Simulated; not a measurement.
Species: NO₂, charge 0, doublet. NO2 (SMILES O=N[O], doublet).
B3LYP-D3(BJ)/def2-TZVP minimum from the program:
```xyz
3

N      0.0007    -0.0065     0.3208
O      0.0274     1.0999    -0.1182
O     -0.0281    -1.0942    -0.1625
```
Charge 0, spin multiplicity 2.

Property: enthalpy of formation at 298 K (by atomisation, with harmonic B3LYP-D3(BJ) thermal terms and the atoms' measured values of the G2/97 table; no spin-orbit terms), in kcal/mol. UHF or UKS for unpaired electrons; spin-orbit terms are left out. CBS(X,Y): correlation extrapolated as X^-3, Hartree-Fock from the larger set (Q,5: extrapolated as (X+1)exp(-9√X)). A bracket is a step between two methods taken in the basis named. The functionals are non-relativistic, so their misses hold any scalar relativity. Double hybrids freeze cores in their MP2 part. 'core' is core correlation in cc-pwCVTZ, 'X2C' scalar relativity in cc-pVTZ-DK, both at CCSD(T).

Measured: 8.1 kcal/mol, 34.0 kJ/mol (Active Thermochemical Tables 1.112 (ions: stationary electron), as tabulated in the package chemicals); atomic spin-orbit terms, which the calculations lack, would raise the computed values.

Question: What does PBE/def2-TZVPD give here, and how do the other levels compare?

Answer: PBE gives -34.2 kcal/mol, 42.3 kcal/mol below it. Errors of the others: r2SCAN/def2-TZVPD -11.2; B3LYP/def2-TZVPD -5.3; PBE0/def2-TZVPD -6.4; wB97M-V/def2-TZVPD -2.0; B2PLYP/def2-TZVPD -3.6; CCSD(T)/CBS(cc-pVQZ,cc-pV5Z) + core + X2C 1.0; CCSD(T)/CBS(cc-pVQZ,cc-pV5Z) + [CCSDT(Q) - CCSD(T)]/cc-pVTZ + core + X2C -0.5 kcal/mol. Nearer than PBE: r2SCAN/def2-TZVPD, B3LYP/def2-TZVPD, PBE0/def2-TZVPD, wB97M-V/def2-TZVPD, B2PLYP/def2-TZVPD, CCSD(T)/CBS(cc-pVQZ,cc-pV5Z) + core + X2C, CCSD(T)/CBS(cc-pVQZ,cc-pV5Z) + [CCSDT(Q) - CCSD(T)]/cc-pVTZ + core + X2C.
